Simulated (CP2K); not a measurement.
# MNDOD run of CH5NO3 (SMILES NC(O)(O)O)

What is the vertical electron affinity of CH5NO3 at MNDOD? The job is set up through an ASE script.

Program for the calculation: CP2K 2026.2.

5 further runs of the same task are left out: 3 that didn't finish, 2 set aside as unsound or not needed.

**1. The structure to begin with**

The species is CH5NO3 (10 atoms), meant as a singlet with charge 0. SMILES: `NC(O)(O)O`. The shape is that of a GFN2-xTB optimisation. This is one conformer, not always the lowest.

Bond lengths: N1–C2 1.437 Å, C2–O3 1.389 Å, C2–O4 1.380 Å, C2–O5 1.395 Å, N1–H6 1.012 Å, N1–H7 1.013 Å, O3–H8 0.964 Å, O4–H9 0.964 Å, O5–H10 0.963 Å. Some angles: N1–C2–O3 109.1°, N1–C2–O4 111.4°, N1–C2–O5 109.4°, O3–C2–O4 108.9°, O3–C2–O5 110.9°, O4–C2–O5 107.1°, C2–N1–H6 109.5°, C2–N1–H7 109.4°, C2–O3–H8 109.3°, C2–O4–H9 108.3°.

**2. Energy and gradient at MNDOD**

Contents of calc.py:

```python
import numpy as np
from ase import Atoms
from ase.calculators.cp2k import CP2K

atoms = Atoms(['N', 'C', 'O', 'O', 'O', 'H', 'H', 'H', 'H', 'H'],
              positions=[(0.233270, 1.034610, -0.703120),
                         (-0.065620, -0.111820, 0.109560),
                         (-0.600220, -1.110890, -0.693020),
                         (-0.972220, 0.197960, 1.102150),
                         (1.099160, -0.549490, 0.740170),
                         (-0.595200, 1.608860, -0.793870),
                         (0.507240, 0.728130, -1.629130),
                         (-0.963730, -1.807390, -0.134350),
                         (-0.482600, 0.503860, 1.873780),
                         (1.839930, -0.493840, 0.127820)])
atoms.set_cell([12.8, 13.4, 13.5])
atoms.center()
template = """
&FORCE_EVAL
  METHOD Quickstep
  &DFT
    &QS
      METHOD MNDOD
      EPS_DEFAULT 1.0E-10
      &SE
        &COULOMB
          CUTOFF [angstrom] 50
          RC_RANGE [angstrom] 0
        &END COULOMB
        &EXCHANGE
          CUTOFF [angstrom] 50
          RC_RANGE [angstrom] 0
        &END EXCHANGE
      &END SE
    &END QS
    &POISSON
      PERIODIC NONE
      POISSON_SOLVER ANALYTIC
    &END POISSON
    &SCF
      SCF_GUESS ATOMIC
      EPS_SCF 1.0E-07
      MAX_SCF 100
      ADDED_MOS 2
      &DIAGONALIZATION
        ALGORITHM STANDARD
      &END DIAGONALIZATION
      &MIXING
        METHOD DIRECT_P_MIXING
        ALPHA 0.4
      &END MIXING
    &END SCF
    &PRINT
      &MOMENTS
        PERIODIC F
        REFERENCE COM
        MAX_MOMENT 1
      &END MOMENTS
      &MO ON
        ENERGIES T
        OCCUPATION_NUMBERS T
        NDIGITS 6
        &EACH
          QS_SCF 0
        &END EACH
        ADD_LAST NUMERIC
      &END MO
      &HIRSHFELD OFF
      &END HIRSHFELD
    &END PRINT
  &END DFT
  &SUBSYS
  &END SUBSYS
&END FORCE_EVAL
"""
calc = CP2K(command="cp2k.psmp -s", label="job", inp=template, basis_set=None, basis_set_file=None, potential_file=None, pseudo_potential=None, xc=None, cutoff=None, max_scf=None, charge=None, uks=False,
            force_eval_method=None, print_level="LOW", poisson_solver=None, stress_tensor=False)
atoms.calc = calc
print("E / eV:", round(atoms.get_potential_energy(), 6))
forces = atoms.get_forces()
print(np.array2string(forces, precision=5, suppress_small=True))
print("largest force / (eV/A): %.4f" % np.linalg.norm(forces, axis=1).max())
```

Command:

```bash
OMP_NUM_THREADS=1 python calc.py
```

Output:

```text
E / eV: -1374.255756
[[ 0.15635  1.69859 -1.40863]
 [ 0.05917 -0.76416  0.26913]
 [-0.70473 -1.63349  0.73863]
 [-0.00767  0.5845   1.77692]
 [ 1.41104 -0.42637 -0.78384]
 [ 0.27073  0.18998 -0.36588]
 [-0.08588  0.51912 -0.10301]
 [ 0.06652  0.11257 -0.97055]
 [-1.02883 -0.02065 -0.04765]
 [-0.1367  -0.26009  0.89488]]
largest force / (eV/A): 2.2122
```

job.out, cut to the lines that bear on the results:

```text
CP2K| version string:                                       CP2K version 2026.2
[...]
 GLOBAL| Method name                                                        CP2K
[...]
 GLOBAL| Run type                                                   ENERGY_FORCE
[...]
 *** WARNING in qs_kind_types.F:2264 :: Information provided in the input ***
 *** file regarding BASIS for KIND <N> will be ignored!                   ***
 *** WARNING in qs_kind_types.F:2264 :: Information provided in the input ***
 *** file regarding BASIS for KIND <C> will be ignored!                   ***
 *** WARNING in qs_kind_types.F:2264 :: Information provided in the input ***
 *** file regarding BASIS for KIND <O> will be ignored!                   ***
 *** WARNING in qs_kind_types.F:2264 :: Information provided in the input ***
 *** file regarding BASIS for KIND <H> will be ignored!                   ***
[...]
                             - Atoms:                                         10
[...]
                             - Spherical basis functions:                     25
[...]
 Number of electrons:                                                         32
[...]
     1 P_Mix/Diag. 0.40E+00    0.0     0.82151030       -41.9208682921 -4.19E+01
[...]
    17 DIIS/Diag.  0.83E-07    0.0     0.00000008       -50.5029719687 -7.96E-13
  *** SCF run converged in    17 steps ***
  Core-core repulsion energy [eV]:                           2867.23721675903016
  Core Hamiltonian energy [eV]:                             -2276.71390929160589
  Two-electron integral energy [eV]:                        -3929.55812720810945
  Electronic energy [eV]:                                   -4241.49297289566039
  Total energy [eV]:                                        -1374.25575613663045
  Atomic reference energy [eV]:                              1367.55928891681128
  Heat of formation [kcal/mol]:                              -154.42421486238632
[...]
 SE_DIPOLE| Moment [Debye]         -0.39708070       0.04585413       0.40513831
 SE_DIPOLE| Derivative [a.u.]       0.00000000       0.00000000       0.00000000
 ENERGY| Total FORCE_EVAL ( QS ) energy [hartree]            -50.502971968679262
[...]
```

Wall time 0.97 s (1 thread of Arm Neoverse V1, shared host).

**3. The doublet anion at the same level**

Contents of job.py:

```python
import numpy as np
from ase import Atoms
from ase.calculators.cp2k import CP2K

atoms = Atoms(['N', 'C', 'O', 'O', 'O', 'H', 'H', 'H', 'H', 'H'],
              positions=[(0.233270, 1.034610, -0.703120),
                         (-0.065620, -0.111820, 0.109560),
                         (-0.600220, -1.110890, -0.693020),
                         (-0.972220, 0.197960, 1.102150),
                         (1.099160, -0.549490, 0.740170),
                         (-0.595200, 1.608860, -0.793870),
                         (0.507240, 0.728130, -1.629130),
                         (-0.963730, -1.807390, -0.134350),
                         (-0.482600, 0.503860, 1.873780),
                         (1.839930, -0.493840, 0.127820)])
atoms.set_cell([12.8, 13.4, 13.5])
atoms.center()
inp = """
&FORCE_EVAL
  METHOD Quickstep
  &DFT
    CHARGE -1
    MULTIPLICITY 2
    SPIN_POLARIZED T
    &QS
      METHOD MNDOD
      EPS_DEFAULT 1.0E-10
      &SE
        &COULOMB
          CUTOFF [angstrom] 50
          RC_RANGE [angstrom] 0
        &END COULOMB
        &EXCHANGE
          CUTOFF [angstrom] 50
          RC_RANGE [angstrom] 0
        &END EXCHANGE
      &END SE
    &END QS
    &POISSON
      PERIODIC NONE
      POISSON_SOLVER ANALYTIC
    &END POISSON
    &SCF
      SCF_GUESS ATOMIC
      EPS_SCF 1.0E-07
      MAX_SCF 50
      &OT
        MINIMIZER DIIS
        PRECONDITIONER FULL_ALL
      &END OT
      &OUTER_SCF
        EPS_SCF 1.0E-07
        MAX_SCF 8
      &END OUTER_SCF
    &END SCF
    &PRINT
      &MOMENTS
        PERIODIC F
        REFERENCE COM
        MAX_MOMENT 1
      &END MOMENTS
      &MO_CUBES
        NLUMO 5
        NHOMO -1
        WRITE_CUBE F
      &END MO_CUBES
      &HIRSHFELD OFF
      &END HIRSHFELD
    &END PRINT
  &END DFT
  &SUBSYS
  &END SUBSYS
&END FORCE_EVAL
"""
cp2k = CP2K(command="cp2k.psmp -s", label="gas", inp=inp, basis_set=None, basis_set_file=None, potential_file=None, pseudo_potential=None, xc=None, cutoff=None, max_scf=None, charge=None, uks=False,
            force_eval_method=None, print_level="LOW", poisson_solver=None, stress_tensor=False)
atoms.calc = cp2k
print("E / eV:", round(atoms.get_potential_energy(), 6))
forces = atoms.get_forces()
print(np.array2string(forces, precision=5, suppress_small=True))
print("largest force / (eV/A): %.4f" % np.linalg.norm(forces, axis=1).max())
```

Command:

```bash
OMP_NUM_THREADS=1 python job.py
```

Output:

```text
E / eV: -1371.710471
[[ 0.40583  3.13661 -2.27202]
 [ 0.03441 -1.09022  0.14328]
 [-0.92573 -2.32669  0.86965]
 [-0.9257   0.10779  3.10181]
 [ 2.63523 -1.81903  0.57206]
 [-0.567    1.72909 -0.57434]
 [ 0.87791  0.6073  -1.65028]
 [-0.08105 -0.22612 -0.75678]
 [-0.95923 -0.03172 -0.27211]
 [-0.49466 -0.08699  0.83873]]
largest force / (eV/A): 3.8942
```

gas.out, cut to the lines that bear on the results:

```text
CP2K| version string:                                       CP2K version 2026.2
[...]
 GLOBAL| Method name                                                        CP2K
[...]
 GLOBAL| Run type                                                   ENERGY_FORCE
[...]
 *** WARNING in qs_kind_types.F:2264 :: Information provided in the input ***
 *** file regarding BASIS for KIND <N> will be ignored!                   ***
 *** WARNING in qs_kind_types.F:2264 :: Information provided in the input ***
 *** file regarding BASIS for KIND <C> will be ignored!                   ***
 *** WARNING in qs_kind_types.F:2264 :: Information provided in the input ***
 *** file regarding BASIS for KIND <O> will be ignored!                   ***
 *** WARNING in qs_kind_types.F:2264 :: Information provided in the input ***
 *** file regarding BASIS for KIND <H> will be ignored!                   ***
[...]
                             - Atoms:                                         10
[...]
                             - Spherical basis functions:                     25
[...]
 Number of electrons:                                                         17
[...]
     1 OT DIIS     0.15E+00    0.0     0.18686416       -44.2990123453 -4.43E+01
[...]
    33 OT DIIS     0.15E+00    0.0     0.00000009       -50.4094344571 -2.96E-12
  *** SCF run converged in    33 steps ***
  Core-core repulsion energy [eV]:                           2867.23721675903016
  Core Hamiltonian energy [eV]:                             -2302.21938422407993
  Two-electron integral energy [eV]:                        -3873.45660707937031
  Electronic energy [eV]:                                   -4238.94768776376532
  Total energy [eV]:                                        -1371.71047100473515
  Atomic reference energy [eV]:                              1367.55928891681128
  Heat of formation [kcal/mol]:                               -95.72854068204266
[...]
 SE_DIPOLE| Moment [Debye]         -0.29659018       2.52458442      -2.27586327
 SE_DIPOLE| Derivative [a.u.]       0.00000000       0.00000000       0.00000000
 *** WARNING in qs_scf_post_se.F:140 :: Printing of MO cube files not ***
 *** implemented for Semi-Empirical method.                           ***
 ENERGY| Total FORCE_EVAL ( QS ) energy [hartree]            -50.409434457131141
[...]
```

Run time: 2.3 s. Hardware: 1 thread of Arm Neoverse V1, shared host.

**4. Summary of results**

At MNDOD:

| quantity | value |
| --- | --- |
| singlet CH5NO3: total energy | -50.50297 Eh |
| singlet CH5NO3: dipole moment | 0.57 D |
| singlet CH5NO3: HOMO energy | -11.41 eV |
| singlet CH5NO3: LUMO energy | 3.05 eV |
| singlet CH5NO3: HOMO–LUMO gap | 14.46 eV |
| singlet CH5NO3: heat of formation | -154.4 kcal/mol |
| doublet anion: total energy | -50.40943 Eh |
| doublet anion: heat of formation | -95.7 kcal/mol |
| vertical electron affinity (to the doublet anion) | -2.545 eV |

The anion lies 2.55 eV (59 kcal/mol) above the neutral: the electron isn't bound at this level.
